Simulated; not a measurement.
Members of the series CXY, Y = H; each row names its spin state. Isolated molecules, 0 K electronic values unless said otherwise. One relaxed conformer stands for each flexible species; it need not be the lowest. Strings in code marks are SMILES.

Quantity: adiabatic spin-state energy, in kcal/mol. The DFT solution of `[CH]F`, `[CH]Cl` and `[CH2]` is unstable or spin-contaminated; the geometry comes from it. For a triplet the (2e,2o) space is a single restricted open-shell determinant. HF references are unrestricted for open shells and restricted for singlets. The restricted reference of `[CH2]`, `[CH]F` and `[CH]Cl` is unstable towards unrestricted orbitals.

Level 1: frozen-core CCSD(T) with HF/cc-pVQZ and the correlation energy extrapolated as X^-3 from cc-pVTZ and cc-pVQZ // PBE0-D3(BJ)/def2-TZVP
Level 2: frozen-core fic-MRCISD+Q@CASSCF(2e,2o)/cc-pVTZ // PBE0-D3(BJ)/def2-TZVP
Level 3: frozen-core SC-NEVPT2@CASSCF(2e,2o)/cc-pVTZ // PBE0-D3(BJ)/def2-TZVP
Level 4: B3LYP/cc-pVTZ // PBE0-D3(BJ)/def2-TZVP

```tsv
species	level 1	level 2	level 3	level 4
`[CH]F`: multiplicity 3 minus multiplicity 1	15.0	14.5	10.5	11.8
`[CH]Cl`: multiplicity 3 minus multiplicity 1	6.24	5.57	1.34	3.58
`[CH2]`: multiplicity 3 minus multiplicity 1	-9.33	-9.80	-12.8	-11.8
```
